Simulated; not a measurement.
`C=C/C(F)=C\F` + `C=S` → `C=CC=S` + `F/C=C/F`  (formal exchange of groups at a C–C bond)

Calculated with an electronic-structure code (gas phase, PBE0-D4/def2-TZVP geometries, no zero-point term in ΔE). CBS: MP2 limit from def2 TZ/QZ plus the TZ coupled-cluster correction, frozen cores. This one scheme is used for every species. Double bonds are as drawn, so ΔE can hold a change between cis and trans. DFT in def2-TZVPP. Each species was taken in one conformer, which may not be the lowest.

`C=C/C(F)=C\F`:

Z-matrix (Å, degrees):
```
C
C 1 1.331
H 1 1.082 2 120.9
H 1 1.083 2 121.5 3 180.0
C 2 1.441 1 123.8 3 180.0
H 2 1.084 1 121.1 3 0.0
C 5 1.331 2 126.7 1 -180.0
F 5 1.342 2 116.5 1 0.0
F 7 1.334 5 120.9 2 0.0
H 7 1.082 5 124.4 2 -180.0
```

`C=S`:

Z-matrix (Å, degrees):
```
C
S 1 1.599
H 1 1.090 2 122.2
H 1 1.090 2 122.2 3 -180.0
```

`C=CC=S`:

```xyz
8

C     0.114    1.215   -0.339
C     0.409    0.066    0.274
C    -0.396   -1.118    0.101
S    -0.114   -2.548    0.802
H    -0.749    1.296   -0.994
H     0.719    2.104   -0.209
H     1.271   -0.019    0.929
H    -1.255   -0.997   -0.565
```

`F/C=C/F`:

```xyz
6

F     0.074   -1.673   -0.548
C    -0.384   -0.445   -0.300
C     0.384    0.445    0.299
F    -0.074    1.673    0.548
H    -1.401   -0.267   -0.625
H     1.401    0.267    0.625
```

| level | ΔE (eV) |
| --- | --- |
| B2PLYP | -0.10 |
| CCSD/def2-SVP | -0.01 |
| SCS-MP2/def2-TZVPP | -0.08 |
| CCSD/CBS(def2) | -0.07 |

Q: What does CCSD(T)/CBS give? (Estimate.)

A: the program gave: -0.07 eV. The listed levels differ from it by -0.03, 0.06, -0.01, 0.00 eV.

Q: What do rigid-rotor, harmonic-oscillator terms from PBE0-D4/def2-TZVP frequencies (298.15 K, 1 bar) make of the CCSD(T)/CBS value? (Estimate.)

A: the program gave: ΔZPE = +0.03 eV, ΔH = -0.05 eV, ΔS = 5 J/(mol·K), ΔG = -0.06 eV.

Largest T1 diagnostic among the species: 0.016.

Leaving LDA and LC-ωPBE aside and taking each functional with its dispersion term where it has one, the values, not all of them listed here, spread over 0.06 eV, from BLYP-D4 to ωB97M-V. LDA lies +0.04 eV from PBE without D4. From BLYP to BHLYP (50 % exact exchange), in def2-TZVPP and without D4, ΔE moves by +0.04 eV.

CCSD(T)/CBS has its own doubt, a few kJ/mol and more with outer-core shells, so smaller differences from it don't rank the levels.

Wall times of runs on species here (4 to 10 atoms): BLYP-D4/def2-TZVPP single point (4 runs), 0.5 to 2.1 s each; LC-wPBE/def2-TZVPP single point (4 runs), 0.6 to 2.5 s each; CCSD(T)/def2-SVP single point (4 runs), 0.3 to 3.9 s each; wB97M-V/def2-TZVPP single point (4 runs), 1.8 to 11 s each; PBE0-D4/def2-TZVP relaxation (4 runs), 3.9 to 23 s each; PBE0-D4/def2-TZVP vibrational analysis (4 runs), 12 to 96 s each. They ran on 2 to 4 threads of various Arm Neoverse and Intel Xeon processors. The hosts were shared with other jobs. The program was a development build.
